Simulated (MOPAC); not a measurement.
# C3H4O2 (SMILES C=COC=O): PM6-ORG (COSMO dmso)

What is the adiabatic ionisation energy of C3H4O2 at PM6-ORG (COSMO dmso)? Input form: an ASE script.

Program for the calculation: MOPAC 23.2.5.

6 further runs of the same task are left out: 1 that didn't finish, 5 set aside as unsound or not needed.

**1. The molecule**

C3H4O2: 9 atoms, total charge 0, spin state singlet. As SMILES, `C=COC=O`. The coordinates come from a GFN2-xTB relaxation. This is one conformer, not always the lowest. The run starts from this shape.

Bond lengths: C1–C2 1.320 Å, C2–O3 1.382 Å, O3–C4 1.326 Å, C4–O5 1.194 Å, C1–H6 1.074 Å, C1–H7 1.075 Å, C2–H8 1.082 Å, C4–H9 1.105 Å. Angles: C1–C2–O3 128.5°, C2–O3–C4 123.9°, O3–C4–O5 128.9°, C1–C2–H8 123.1°, O3–C2–H8 108.4°, C2–C1–H6 122.9°, C2–C1–H7 119.4°, O3–C4–H9 107.3°, O5–C4–H9 123.8°, H6–C1–H7 117.6°.

**2. A geometry optimisation at PM6-ORG (COSMO dmso)**

File mol.xyz:

```xyz
9

C      0.492770    -0.606830    -1.151380
C      0.586520    -0.737720     0.158590
O     -0.023630     0.015620     1.143780
C     -0.832860     1.036740     0.899900
O     -1.177090     1.485890    -0.151550
H     -0.108360     0.149430    -1.621540
H      1.034790    -1.280580    -1.789790
H      1.189510    -1.499050     0.635280
H     -1.161640     1.436490     1.876700
```

File job.py:

```python
from ase.calculators.mopac import MOPAC
from ase.optimize import BFGS
from ase.io import read

molecule = read("mol.xyz")
pm = MOPAC(label="job", method="PM6-ORG", task="1SCF GRADIENTS EPS=46.8 AUX(PRECISION=6) THREADS=1")
molecule.calc = pm
opt = BFGS(molecule, trajectory="opt.traj")
done = opt.run(fmax=0.05, steps=80)
print("converged:", done)
energy = molecule.get_potential_energy()
print("E =", round(energy, 6), "eV")
homo, lumo = pm.get_homo_lumo_levels()
print(f"HOMO {homo:.3f} eV, LUMO {lumo:.3f} eV, gap {lumo - homo:.3f} eV")
print("final positions (A):")
for atom in molecule:
    print(f"{atom.symbol:2s} {atom.x:11.6f} {atom.y:11.6f} {atom.z:11.6f}")
```

The run is started by

```
export ASE_MOPAC_COMMAND="mopac PREFIX.mop > /dev/null 2>&1"
python job.py
```

The log of the run:

```text
Step          Energy          fmax
BFGS:    0        -2.945323        2.595714
BFGS:    1        -2.831735        4.518923
BFGS:    2        -2.985924        1.399255
BFGS:    3        -3.006053        1.200482
BFGS:    4        -3.011101        0.538347
BFGS:    5        -3.019034        0.321976
BFGS:    6        -3.030710        0.250195
BFGS:    7        -3.032674        0.267829
BFGS:    8        -3.042810        0.359304
BFGS:    9        -3.046507        0.172742
BFGS:   10        -3.048510        0.158160
BFGS:   11        -3.049629        0.135260
BFGS:   12        -3.051020        0.118263
BFGS:   13        -3.052175        0.122725
BFGS:   14        -3.053016        0.114089
BFGS:   15        -3.053411        0.069923
BFGS:   16        -3.053603        0.038538
converged: True
E = -3.053603 eV
HOMO -10.329 eV, LUMO 0.659 eV, gap 10.988 eV
final positions (A):
C     0.514267   -0.634049   -1.187657
C     0.584908   -0.734975    0.136124
O    -0.038059    0.034473    1.094387
C    -0.869378    1.082315    0.946309
O    -1.224791    1.548049   -0.106599
H    -0.069000    0.100711   -1.725407
H     1.069535   -1.324109   -1.813763
H     1.169499   -1.473322    0.689213
H    -1.136972    1.400898    1.967382
```

The calculator wrote job.mop:

```
PM6-ORG 1SCF GRADIENTS EPS=46.8 AUX(PRECISION=6) THREADS=1 DISP RELSCF=0.0001 
Title: ASE calculation

 C  0.5142671325646918 1 -0.6340491527267824 1 -1.1876569418008358 1
 C  0.5849081319574356 1 -0.7349745503193501 1 0.1361244960311976 1
 O  -0.03805885730656271 1 0.03447322160068424 1 1.0943872346077161 1
 C  -0.8693784360165664 1 1.0823146299196917 1 0.9463090762056008 1
 O  -1.2247907506633546 1 1.5480488606907494 1 -0.106599363951223 1
 H  -0.06899977150466761 1 0.10071069330952188 1 -1.7254066666269732 1
 H  1.069535155613021 1 -1.3241088115730082 1 -1.8137630594782816 1
 H  1.1694993781502954 1 -1.4733224564151837 1 0.6892129201560495 1
 H  -1.1369719886241887 1 1.4008975590682458 1 1.9673823239039465 1
```

It took 1.9 s on 1 thread of Arm Neoverse N1, shared host.

Step by step:

```csv
step,energy from the first frame kept (eV),largest force (eV/Å)
0,0.0000,2.5957
1,0.1136,4.5189
2,-0.0406,1.3993
3,-0.0607,1.2005
4,-0.0658,0.5383
5,-0.0737,0.3220
6,-0.0854,0.2502
7,-0.0874,0.2678
8,-0.0975,0.3593
9,-0.1012,0.1727
10,-0.1032,0.1582
11,-0.1043,0.1353
12,-0.1057,0.1183
13,-0.1069,0.1227
14,-0.1077,0.1141
15,-0.1081,0.0699
16,-0.1083,0.0385
```

After the run. Bond lengths: C1–C2 1.330 Å, C2–O3 1.378 Å, O3–C4 1.346 Å, C4–O5 1.205 Å, C1–H6 1.081 Å, C1–H7 1.085 Å, C2–H8 1.092 Å, C4–H9 1.103 Å. Angles: C1–C2–O3 128.8°, C2–O3–C4 129.6°, O3–C4–O5 125.4°, C1–C2–H8 125.7°, O3–C2–H8 105.5°, C2–C1–H6 125.1°, C2–C1–H7 120.0°, O3–C4–H9 105.8°, O5–C4–H9 128.8°, H6–C1–H7 114.9°.

**3. The doublet cation, same level**

File job.py:

```python
from ase.calculators.mopac import MOPAC
from ase.optimize import BFGS
from ase import Atoms

atoms = Atoms(
    ['C', 'C', 'O', 'C', 'O', 'H', 'H', 'H', 'H'],
    positions=[
        [0.492770, -0.606830, -1.151380],
        [0.586520, -0.737720, 0.158590],
        [-0.023630, 0.015620, 1.143780],
        [-0.832860, 1.036740, 0.899900],
        [-1.177090, 1.485890, -0.151550],
        [-0.108360, 0.149430, -1.621540],
        [1.034790, -1.280580, -1.789790],
        [1.189510, -1.499050, 0.635280],
        [-1.161640, 1.436490, 1.876700],
    ],
)
calc = MOPAC(label="job", method="PM6-ORG", task="1SCF GRADIENTS RHF EPS=46.8 AUX(PRECISION=6) THREADS=1 DOUBLET", charge=1)
atoms.calc = calc
opt = BFGS(atoms, trajectory="opt.traj")
done = opt.run(fmax=0.05, steps=80)
print("converged:", done)
e = atoms.get_potential_energy()
print(f"heat of formation: {e:.6f} eV")
print("forces (eV/A):")
for sym, f in zip(atoms.get_chemical_symbols(), atoms.get_forces()):
    print(f"{sym:2s} {f[0]:10.5f} {f[1]:10.5f} {f[2]:10.5f}")
print("dipole (e A):", atoms.get_dipole_moment().round(4))
print("final positions (A):")
for atom in atoms:
    print(f"{atom.symbol:2s} {atom.x:11.6f} {atom.y:11.6f} {atom.z:11.6f}")
```

The run is started by

```
export ASE_MOPAC_COMMAND="mopac PREFIX.mop > /dev/null 2>&1"
python job.py
```

The log of the run:

```text
Step          Energy          fmax
BFGS:    0         4.512674       10.482462
BFGS:    1         4.526172        7.864342
BFGS:    2         3.922670        2.814394
BFGS:    3         3.836837        2.284184
BFGS:    4         3.784095        0.866650
BFGS:    5         3.775272        0.755243
BFGS:    6         3.764149        0.285840
BFGS:    7         3.757347        0.243340
BFGS:    8         3.755787        0.279416
BFGS:    9         3.749403        0.321060
BFGS:   10         3.747958        0.243694
BFGS:   11         3.739340        0.221413
BFGS:   12         3.734896        0.184987
BFGS:   13         3.731991        0.153929
BFGS:   14         3.728901        0.138126
BFGS:   15         3.728010        0.129289
BFGS:   16         3.726773        0.094994
BFGS:   17         3.727174        0.065802
BFGS:   18         3.726522        0.048167
converged: True
heat of formation: 3.726522 eV
forces (eV/A):
C    -0.00249    0.00192    0.02641
C    -0.00436    0.00403    0.02928
O    -0.01816    0.02263    0.02530
C     0.00878   -0.01107   -0.00428
O    -0.00522    0.00754   -0.00340
H     0.01462   -0.01798   -0.03124
H    -0.00193    0.00335    0.00522
H     0.00696   -0.00828   -0.04694
H     0.00181   -0.00214   -0.00036
dipole (e A): [ 4.803e-01 -6.071e-01 -6.000e-04]
final positions (A):
C     0.516700   -0.636989   -1.227688
C     0.578811   -0.728905    0.200947
O    -0.025978    0.020775    1.044638
C    -0.926652    1.154741    0.954180
O    -1.214544    1.533673   -0.117661
H    -0.076777    0.109780   -1.757559
H     1.088004   -1.345361   -1.833404
H     1.186532   -1.496900    0.723322
H    -1.126085    1.389175    2.013212
```

The calculator wrote job.mop:

```
PM6-ORG 1SCF GRADIENTS RHF EPS=46.8 AUX(PRECISION=6) THREADS=1 DOUBLET DISP RELSCF=0.0001 CHARGE=1 
Title: ASE calculation

 C  0.5166996844628813 1 -0.6369887219618657 1 -1.2276883036156439 1
 C  0.5788108169533456 1 -0.7289050018442715 1 0.20094731757972223 1
 O  -0.025978256375432558 1 0.020775128566149402 1 1.0446375350858836 1
 C  -0.92665237948429 1 1.1547412411476365 1 0.9541799420663511 1
 O  -1.2145436984915845 1 1.533672767952474 1 -0.11766122612110543 1
 H  -0.07677720002598093 1 0.10978035495491102 1 -1.7575585994073735 1
 H  1.0880038250066835 1 -1.345361093620191 1 -1.8334036478943023 1
 H  1.1865322687109963 1 -1.4968998122295902 1 0.723321892188946 1
 H  -1.126085101843512 1 1.3891749345119873 1 2.0132116076408955 1
```

It took 2.3 s on 1 thread of Arm Neoverse N1, shared host.

Steps, from the record of the run:

```csv
step,energy from the first frame kept (eV),largest force (eV/Å)
0,0.0000,10.4825
1,0.0135,7.8643
2,-0.5900,2.8144
3,-0.6758,2.2842
4,-0.7286,0.8666
5,-0.7374,0.7552
6,-0.7485,0.2858
7,-0.7553,0.2433
8,-0.7569,0.2794
9,-0.7633,0.3211
10,-0.7647,0.2437
11,-0.7733,0.2214
12,-0.7778,0.1850
13,-0.7807,0.1539
14,-0.7838,0.1381
15,-0.7847,0.1293
16,-0.7859,0.0950
17,-0.7855,0.0658
18,-0.7862,0.0482
```

After the run. Bond lengths: C1–C2 1.433 Å, C2–O3 1.280 Å, O3–C4 1.451 Å, C4–O5 1.173 Å, C1–H6 1.091 Å, C1–H7 1.093 Å, C2–H8 1.110 Å, C4–H9 1.103 Å. Angles: C1–C2–O3 126.8°, C2–O3–C4 135.2°, O3–C4–O5 117.5°, C1–C2–H8 122.5°, O3–C2–H8 110.7°, C2–C1–H6 123.5°, C2–C1–H7 119.2°, O3–C4–H9 102.6°, O5–C4–H9 139.9°, H6–C1–H7 117.3°.

**4. What came out**

Level: PM6-ORG (COSMO dmso).

```
                                                               quantity           value
                                singlet C3H4O2: total energy at the end    -37.13988 Eh
                                          singlet C3H4O2: dipole moment          2.57 D
                                            singlet C3H4O2: HOMO energy       -10.33 eV
                                            singlet C3H4O2: LUMO energy         0.66 eV
                                          singlet C3H4O2: HOMO–LUMO gap        10.99 eV
                                      singlet C3H4O2: dispersion energy   -44.17 kJ/mol
                                      singlet C3H4O2: heat of formation  -70.4 kcal/mol
                                doublet cation: total energy at the end    -36.89183 Eh
                                      doublet cation: dispersion energy   -40.23 kJ/mol
                                      doublet cation: heat of formation   85.9 kcal/mol
adiabatic ionisation energy (to the doublet cation, no zero-point term)        6.780 eV
```

The adiabatic ionisation energy (to the doublet cation, no zero-point term) is 6.78 eV (156 kcal/mol). The optimisation (singlet C3H4O2) took 16 steps and changed the energy by -0.108 eV. The optimisation (doublet cation) took 18 steps and changed the energy by -0.786 eV.
